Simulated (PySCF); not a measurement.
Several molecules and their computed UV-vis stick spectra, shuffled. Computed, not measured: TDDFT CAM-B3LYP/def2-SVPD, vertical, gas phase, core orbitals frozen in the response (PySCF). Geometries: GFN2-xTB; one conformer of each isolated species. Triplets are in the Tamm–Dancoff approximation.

A. `C1=CC=C1`
B. `CC(=O)C1=CC=C(Cl)[SiH2]1`
C. `C=C[SiH2]CCC`
D. `CCCCC`
E. `C#CC=C`

Lowest singlet levels (six at most, fewer where fewer were computed) with oscillator strengths:

1. 473 nm (f 0.000); 225 nm (f 0.001); 215 nm (f 0.000); 208 nm (f 0.026); 200 nm (f 0.000); 181 nm (f 0.017); T1 1.13 eV
2. 334 nm (f 0.000); 329 nm (f 0.216); 261 nm (f 0.000); 215 nm (f 0.002); 201 nm (f 0.041); 199 nm (f 0.000); T1 2.16 eV
3. 142 nm (f 0.013); 139 nm (f 0.000); 136 nm (f 0.002); 136 nm (f 0.000); 133 nm (f 0.000); 131 nm (f 0.014); T1 8.58 eV
4. 184 nm (f 0.014); 171 nm (f 0.498); 165 nm (f 0.029); 160 nm (f 0.005); 154 nm (f 0.019); 150 nm (f 0.003); T1 4.36 eV
5. 225 nm (f 0.000); 216 nm (f 0.254); 197 nm (f 0.001); 173 nm (f 0.001); 160 nm (f 0.420); 157 nm (f 0.047); T1 3.51 eV

Problem. Match each spectrum to its molecule.

Solution. 1 = A, 2 = B, 3 = D, 4 = C, 5 = E.
- A: S1 at 2.62 eV, HOMO→LUMO (99%); Löwdin shares by element: HOMO carbon 92%; LUMO carbon 88%; HOMO -6.88 and LUMO -0.46 eV; point group D2h, 3 of its 6 listed states under f = 0.0005.
- B: S1 at 3.71 eV, HOMO-1→LUMO (84%), HOMO-1→LUMO+2 (14%); Löwdin shares by element: HOMO carbon 56% or more, chlorine 17% (atoms not listed hold the other 26%); LUMO carbon 62% or more (atoms not listed hold the other 38%); HOMO -8.14 and LUMO -1.56 eV; point group Cs, 3 of its 6 listed states under f = 0.0005.
- C: S1 at 6.74 eV, HOMO-1→LUMO (52%), HOMO-2→LUMO (30%), HOMO→LUMO (9%); Löwdin shares by element: HOMO carbon 69% or more, silicon 10% (atoms not listed hold the other 21%); LUMO carbon 65% or more, silicon 10%, hydrogen 6% or more (atoms not listed hold the other 20%); HOMO -9.05 and LUMO 0.90 eV.
- D: S1 at 8.71 eV, HOMO→LUMO (92%); Löwdin shares by element: HOMO carbon 68% or more (atoms not listed hold the other 31%); LUMO carbon 44% or more (atoms not listed hold the other 56%); HOMO -10.21 and LUMO 1.49 eV; point group C2v, 3 of its 6 listed states under f = 0.0005.
- E: S1 at 5.52 eV, HOMO-1→LUMO (95%); Löwdin shares by element: HOMO carbon 92%; LUMO carbon 83% (atoms not listed hold the other 17%); HOMO -8.48 and LUMO 0.13 eV; point group Cs, 1 of its 6 listed states under f = 0.0005.

Time and hardware: 5 timed runs behind this (TDDFT CAM-B3LYP/def2-SVPD; inputs of 8 to 18 atoms) took 5.8 to 88 s of wall time each (median 34 s), on one thread of Intel Xeon Platinum 8259CL (where recorded). Some hosts were shared with other jobs.
